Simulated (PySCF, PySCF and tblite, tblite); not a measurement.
**C4H9NO: conformers and averaged spectra**

Which conformers does C4H9NO (`CCNC(C)=O`) populate, and what do their averaged NMR parameters look like?

Computed with tblite 0.8.0 (tight binding) and PySCF 2.14.0 (DFT, with response routines of our own); each step states its level. Atoms count from 0 throughout.

## Step 1: The starting structure

15 atoms, charge 0, multiplicity 1; geometry from: MMFF94s geometry.

Bonds of the start (Å): C0–C1 1.52, C0–H6 1.10, C0–H7 1.10, C0–H8 1.09, C1–H10 1.10, C1–H9 1.11, C1–N2 1.43, C3–C4 1.50, C3–O5 1.23, C4–H12 1.09, C4–H13 1.09, C4–H14 1.09, N2–C3 1.38, N2–H11 1.01.

## Step 2: GFN2-xTB relaxation, conformer 1

The job: settings as JSON, then the geometry in Å.

```
{"job": {"xc": "GFN2-xTB", "basis": "xTB", "kind": "relax"}, "charge": 0, "multiplicity": 1}
C      2.336500     0.359100     0.060400
C      1.131800    -0.500700     0.409700
N     -0.102800     0.133900     0.074000
C     -1.274400    -0.578200    -0.085400
C     -2.477700     0.258900    -0.386300
O     -1.350400    -1.802300     0.058900
H      2.351900     0.572200    -1.017500
H      2.291700     1.327400     0.589500
H      3.266600    -0.141100     0.337300
H      1.112500    -0.700100     1.501600
H      1.199300    -1.471800    -0.096700
H     -0.156500     1.144700     0.039700
H     -2.203300     1.121000    -1.000900
H     -3.204000    -0.338700    -0.946000
H     -2.925700     0.623800     0.541300
```

Run with:

```console
OMP_NUM_THREADS=1 python ens_run.py task.json out
```

One launch serves the whole session.

What it wrote:

```text
step      E/eV     max force
  0    -548.28244    1.738
  1    -548.33255    1.721
  2    -548.35279    0.562
  3    -548.36051    0.303
  4    -548.36568    0.178
  5    -548.36778    0.151
  6    -548.36871    0.095
  7    -548.36956    0.068
  8    -548.37001    0.054
  9    -548.37037    0.066
 10    -548.37072    0.063
 11    -548.37113    0.052
 12    -548.37155    0.054
 13    -548.37195    0.050
 14    -548.37234    0.052
 15    -548.37274    0.067
 16    -548.37315    0.058
 17    -548.37356    0.051
 18    -548.37396    0.060
 19    -548.37437    0.058
 20    -548.37483    0.052
 21    -548.37539    0.056
 22    -548.37614    0.063
 23    -548.37719    0.108
 24    -548.37852    0.142
 25    -548.38005    0.126
 26    -548.38177    0.109
 27    -548.38355    0.104
 28    -548.38552    0.154
 29    -548.38762    0.230
 30    -548.38964    0.177
 31    -548.39236    0.226
 32    -548.39490    0.251
 33    -548.39668    0.121
 34    -548.39831    0.160
 35    -548.39958    0.256
 36    -548.40085    0.164
 37    -548.40284    0.129
 38    -548.40431    0.156
 39    -548.40545    0.137
 40    -548.40632    0.084
 41    -548.40694    0.067
 42    -548.40744    0.067
 43    -548.40781    0.050
 44    -548.40820    0.064
 45    -548.40860    0.072
 46    -548.40912    0.068
 47    -548.40966    0.064
 48    -548.41015    0.058
 49    -548.41048    0.061
 50    -548.41074    0.055
 51    -548.41097    0.051
 52    -548.41124    0.043
 53    -548.41141    0.033
 54    -548.41141    0.033
 55    -548.41149    0.022
 56    -548.41161    0.023
 57    -548.41165    0.021
 58    -548.41170    0.021
 59    -548.41174    0.025
 60    -548.41178    0.022
 61    -548.41181    0.012
 62    -548.41182    0.011
 63    -548.41184    0.011
 64    -548.41185    0.009
 65    -548.41186    0.011
 66    -548.41188    0.011
 67    -548.41189    0.017
 68    -548.41192    0.021
 69    -548.41195    0.018
 70    -548.41197    0.011
 71    -548.41199    0.012
 72    -548.41201    0.015
 73    -548.41203    0.018
 74    -548.41206    0.016
 75    -548.41209    0.013
 76    -548.41211    0.014
 77    -548.41214    0.016
 78    -548.41216    0.013
 79    -548.41218    0.014
 80    -548.41220    0.014
 81    -548.41223    0.021
 82    -548.41227    0.028
 83    -548.41233    0.029
 84    -548.41239    0.022
 85    -548.41244    0.018
 86    -548.41247    0.017
 87    -548.41250    0.015
 88    -548.41253    0.013
 89    -548.41254    0.012
 90    -548.41256    0.013
 91    -548.41258    0.013
 92    -548.41260    0.012
 93    -548.41262    0.014
 94    -548.41264    0.013
 95    -548.41265    0.012
 96    -548.41267    0.011
 97    -548.41268    0.009
 98    -548.41270    0.012
 99    -548.41272    0.015
100    -548.41275    0.020
101    -548.41280    0.022
102    -548.41284    0.020
103    -548.41289    0.017
104    -548.41293    0.014
105    -548.41296    0.013
106    -548.41298    0.010
107    -548.41300    0.011
108    -548.41302    0.011
109    -548.41304    0.015
110    -548.41305    0.011
111    -548.41308    0.012
112    -548.41310    0.013
113    -548.41313    0.019
114    -548.41318    0.022
115    -548.41324    0.017
116    -548.41327    0.014
117    -548.41330    0.012
118    -548.41331    0.012
119    -548.41333    0.010
120    -548.41334    0.007
121    -548.41334    0.005
122    -548.41335    0.003
```

Relaxing gained 0.131 eV and moved the atoms by 0.38 Å on average (rms).

## Step 3: DFT optimisation, start 1: PBE0-D3(BJ)/def2-SVP

The job: settings as JSON, then the geometry in Å.

```
{"job": {"kind": "geom", "xc": "PBE0", "basis": "def2-SVP", "d3": "d3bj", "grid": 1, "maxiter": 40}, "charge": 0, "multiplicity": 1}
C      2.218517     0.292529    -0.077319
C      1.124741    -0.461506     0.671685
N     -0.181447     0.105761     0.424716
C     -1.151104    -0.543319    -0.262898
C     -2.066927     0.386621    -1.034778
O     -1.276477    -1.747926    -0.247514
H      2.026983     0.266357    -1.147197
H      2.258980     1.331441     0.245308
H      3.183956    -0.166922     0.114794
H      1.327888    -0.447341     1.748383
H      1.076446    -1.498565     0.333094
H     -0.325248     1.066218     0.693341
H     -1.502544     0.913101    -1.801695
H     -2.850987    -0.196775    -1.507657
H     -2.515239     1.116638    -0.364786
```

What it wrote:

```text
step      E/eV     max force
  0     -7817.78324   0.8534
  1     -7817.92042   0.6472
  2     -7817.99984   0.5461
  3     -7818.02134   0.4752
  4     -7818.01940   1.0282
  5     -7818.03348   0.1644
  6     -7818.03871   0.5184
  7     -7818.04274   0.3969
  8     -7818.04322   0.1618
  9     -7818.04331   0.1960
 10     -7818.04597   0.1373
 11     -7818.04669   0.1402
 12     -7818.04744   0.1438
 13     -7818.04793   0.2054
 14     -7818.04887   0.0788
 15     -7818.04990   0.1333
 16     -7818.05128   0.1663
 17     -7818.05242   0.1009
 18     -7818.05316   0.1082
 19     -7818.05022   0.5875
 20     -7818.05365   0.1021
 21     -7818.05438   0.0388
 22     -7818.05471   0.0956
 23     -7818.05500   0.1009
 24     -7818.05558   0.0657
 25     -7818.05562   0.1253
 26     -7818.05500   0.3162
 27     -7818.05595   0.0669
 28     -7818.05584   0.0910
 29     -7818.05614   0.0339
 30     -7818.05610   0.0189
```

Wall time 3.2 min (1 thread of Arm Neoverse V1, shared host); peak memory 0.48 GiB.

Gain 0.273 eV; displacement 0.40 Å root mean square.

## Step 4: DFT optimisation, start 2: PBE0-D3(BJ)/def2-SVP

The job: settings as JSON, then the geometry in Å.

```
{"job": {"kind": "geom", "xc": "PBE0", "basis": "def2-SVP", "d3": "d3bj", "grid": 1, "maxiter": 40}, "charge": 0, "multiplicity": 1}
C      2.328364     0.362131     0.063040
C      1.137196    -0.505076     0.421245
N     -0.111574     0.137739     0.072365
C     -1.273156    -0.585523    -0.075091
C     -2.274209     0.059540    -0.994622
O     -1.499452    -1.642840     0.502602
H      2.351719     0.569310    -1.011982
H      2.285958     1.322850     0.586943
H      3.262109    -0.137676     0.337923
H      1.117194    -0.698810     1.498901
H      1.202770    -1.469823    -0.093288
H     -0.152231     1.148092     0.039746
H     -1.771697     0.597555    -1.803488
H     -2.912640    -0.710939    -1.435643
H     -2.889179     0.759137    -0.422421
```

What it wrote:

```text
step      E/eV     max force
  0     -7817.68995   1.3075
  1     -7817.84540   1.0360
  2     -7817.94968   0.9566
  3     -7817.97488   1.0832
  4     -7817.98816   1.0801
  5     -7817.99730   0.9602
  6     -7818.00439   0.5816
  7     -7818.01074   0.4327
  8     -7818.01564   0.2254
  9     -7818.01746   0.0976
 10     -7818.01922   0.1861
 11     -7818.02087   0.2292
 12     -7818.02538   0.4305
 13     -7818.03044   0.3160
 14     -7818.02304   0.5121
 15     -7818.03301   0.3808
 16     -7818.03744   0.2083
 17     -7818.03983   0.1904
 18     -7818.04073   0.3761
 19     -7818.04169   0.1986
 20     -7818.04500   0.3123
 21     -7818.04593   0.1974
 22     -7818.04798   0.0771
 23     -7818.04887   0.1844
 24     -7818.04992   0.0961
 25     -7818.05081   0.1986
 26     -7818.04913   0.2557
 27     -7818.05193   0.0759
 28     -7818.05219   0.0964
 29     -7818.05222   0.0891
 30     -7818.05242   0.1163
 31     -7818.05252   0.0527
 32     -7818.05265   0.0343
 33     -7818.05274   0.0435
 34     -7818.05288   0.0409
 35     -7818.05304   0.0240
```

It took 3.6 min on 1 thread of Arm Neoverse V1, shared host; peak memory 0.48 GiB.

Gain 0.363 eV; displacement 0.65 Å root mean square.

## Step 5: Shieldings, conformer 1: WP04/pcSseg-1 in chloroform

The job: settings as JSON, then the geometry in Å.

```
{"job": {"xc": "WP04", "basis": "pcSseg-1", "solvent": "chloroform", "kind": "nmr", "pop": true}, "charge": 0, "multiplicity": 1}
C      2.272640     0.157042    -0.018965
C      1.092262    -0.391655     0.767776
N     -0.175439     0.178905     0.377797
C     -0.958356    -0.397647    -0.576895
C     -2.202058     0.377779    -0.949686
O     -0.678075    -1.456994    -1.102871
H      2.152726    -0.064038    -1.089953
H      2.365736     1.248573     0.099693
H      3.214454    -0.300389     0.320837
H      1.234818    -0.228807     1.848454
H      1.007205    -1.475788     0.605119
H     -0.422726     1.097603     0.720146
H     -2.056484     0.821644    -1.946730
H     -3.040915    -0.326548    -1.027539
H     -2.458251     1.176631    -0.239705
```

What it wrote:

```text
coarse grid: 12072 points
cycle   1  E = -294.2719753867  dE =  6.411e-01  |g| = 1.166e+00  |ddm| = 3.331e+00
cycle   2  E = -293.4937031886  dE =  7.783e-01  |g| = 2.225e+00  |ddm| = 2.824e+00
cycle   3  E = -294.4858595917  dE = -9.922e-01  |g| = 4.415e-01  |ddm| = 2.363e+00
cycle   4  E = -294.5255181936  dE = -3.966e-02  |g| = 1.329e-01  |ddm| = 3.728e-01
cycle   5  E = -294.5283838019  dE = -2.866e-03  |g| = 6.004e-02  |ddm| = 1.020e-01
cycle   6  E = -294.5291765204  dE = -7.927e-04  |g| = 8.755e-03  |ddm| = 4.373e-02
cycle   7  E = -294.5291918640  dE = -1.534e-05  |g| = 2.437e-03  |ddm| = 6.585e-03
cycle   8  E = -294.5291931710  dE = -1.307e-06  |g| = 5.460e-04  |ddm| = 2.290e-03
final grid: 115384 points
cycle   9  E = -294.5948493373  dE = -5.257e-05  |g| = 9.637e-03  |ddm| = 2.857e-02
cycle  10  E = -294.5948044094  dE =  4.493e-05  |g| = 1.778e-02  |ddm| = 1.772e-02
cycle  11  E = -294.5948682309  dE = -6.382e-05  |g| = 3.250e-03  |ddm| = 1.292e-02
cycle  12  E = -294.5948703169  dE = -2.086e-06  |g| = 1.876e-04  |ddm| = 2.205e-03
cycle  13  E = -294.5948703219  dE = -5.008e-09  |g| = 1.295e-04  |ddm| = 2.579e-04
cycle  14  E = -294.5948703258  dE = -3.943e-09  |g| = 2.115e-05  |ddm| = 1.038e-04
cycle  15  E = -294.5948703259  dE = -6.276e-11  |g| = 1.207e-05  |ddm| = 1.789e-05
converged SCF energy = -294.5948703259

GIAO shielding tensors (ppm)
atom      isotropic    diamagn.    paramagn.     s11        s22        s33       span
  0 C      153.912     247.910     -93.998    136.656    153.870    171.210     34.554
  1 C      134.431     246.657    -112.226    104.641    142.557    156.094     51.453
  2 N      106.357     333.325    -226.967     -5.534    135.543    189.063    194.597
  3 C       -0.972     250.109    -251.081    -85.439      0.842     81.681    167.121
  4 C      147.251     249.680    -102.428    126.139    139.234    176.381     50.242
  5 O      -49.341     407.500    -456.841   -331.013   -167.126    350.117    681.129
  6 H       30.351      31.411      -1.060     26.571     29.746     34.735      8.165
  7 H       30.595      30.364       0.231     27.095     28.955     35.734      8.639
  8 H       30.605      27.535       3.070     26.850     27.746     37.220     10.370
  9 H       29.063      30.141      -1.078     23.681     28.653     34.855     11.173
 10 H       27.848      31.885      -4.037     23.902     28.186     31.455      7.553
 11 H       26.258      37.066     -10.808     20.980     28.531     29.264      8.284
 12 H       29.456      28.496       0.960     26.987     27.414     33.969      6.982
 13 H       29.701      27.183       2.518     26.458     28.103     34.543      8.085
 14 H       29.988      30.391      -0.403     26.110     29.886     33.968      7.858
```

Run time: 16 s. Hardware: 1 thread of Arm Neoverse V1, shared host; peak memory 0.84 GiB.

In short: HOMO -8.41 eV, LUMO -1.46 eV; dipole 4.65 D.

## Step 6: Single-point energy, conformer 1: B3LYP/def2-TZVP in chloroform

The job, as its differences from that of step 5:

```diff
@@ -1,2 +1,2 @@
-{"job": {"xc": "WP04", "basis": "pcSseg-1", "solvent": "chloroform", "kind": "nmr", "pop": true}, "charge": 0, "multiplicity": 1}
+{"job": {"xc": "B3LYP", "basis": "def2-TZVP", "solvent": "chloroform", "kind": "sp"}, "charge": 0, "multiplicity": 1}
 C      2.272640     0.157042    -0.018965
```

What it wrote:

```text
coarse grid: 12072 points
cycle   1  E = -287.8159875348  dE =  6.667e-01  |g| = 9.180e-01  |ddm| = 2.739e+00
cycle   2  E = -287.3201552827  dE =  4.958e-01  |g| = 1.831e+00  |ddm| = 3.475e+00
cycle   3  E = -287.9646304847  dE = -6.445e-01  |g| = 2.536e-01  |ddm| = 2.969e+00
cycle   4  E = -287.9774341574  dE = -1.280e-02  |g| = 8.456e-02  |ddm| = 2.103e-01
cycle   5  E = -287.9787433394  dE = -1.309e-03  |g| = 2.923e-02  |ddm| = 6.022e-02
cycle   6  E = -287.9789236455  dE = -1.803e-04  |g| = 5.390e-03  |ddm| = 1.906e-02
cycle   7  E = -287.9789293988  dE = -5.753e-06  |g| = 1.041e-03  |ddm| = 4.103e-03
final grid: 115384 points
cycle   8  E = -287.9708176510  dE = -6.415e-05  |g| = 7.061e-03  |ddm| = 7.033e-02
cycle   9  E = -287.9708021517  dE =  1.550e-05  |g| = 1.119e-02  |ddm| = 1.125e-02
cycle  10  E = -287.9708278270  dE = -2.568e-05  |g| = 2.273e-03  |ddm| = 8.061e-03
cycle  11  E = -287.9708287779  dE = -9.508e-07  |g| = 2.223e-04  |ddm| = 1.829e-03
cycle  12  E = -287.9708287861  dE = -8.250e-09  |g| = 1.100e-04  |ddm| = 2.020e-04
cycle  13  E = -287.9708287887  dE = -2.593e-09  |g| = 2.659e-05  |ddm| = 8.138e-05
cycle  14  E = -287.9708287889  dE = -1.302e-10  |g| = 8.517e-06  |ddm| = 2.079e-05
converged SCF energy = -287.9708287889
```

It took 15 s on 1 thread of Arm Neoverse V1, shared host; peak memory 0.92 GiB.

In short: HOMO -7.04 eV, LUMO 0.52 eV; dipole 4.67 D.

[end of part 1 of 2]
